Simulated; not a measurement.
Results of LDA (plane waves, PAW) for bcc Li.

Settings: plane-wave cutoff 520 eV, 26×26×26 k mesh, Fermi–Dirac smearing of 0.08 eV, scalar-relativistic PAW data made under PBE.

Computed at the level's own relaxed cell.

Hill averages of the elastic tensor: K = 15.0 GPa, G = 4.9 GPa. Volume 19.013 Å³/atom, mean atomic mass 6.941 u.

Work out the density, the sound velocities of a polycrystal and the elastic Debye temperature at this level.

ρ = 1.66054 × 6.941/19.013 = 0.606 g/cm³. v_l = √[(K + 4G/3)/ρ] = 5.961 km/s and v_t = √(G/ρ) = 2.844 km/s. The mean follows from 3/v_m³ = 1/v_l³ + 2/v_t³: v_m = 3.199 km/s. Θ_D = (ħ/k_B) v_m (6π²/V)^(1/3) = 76.38 K Å s/km × 3.199 × 1.4604 Å⁻¹ = 357 K, counting all atoms of the cell.

The program is a quantum-chemistry and plane-wave code.
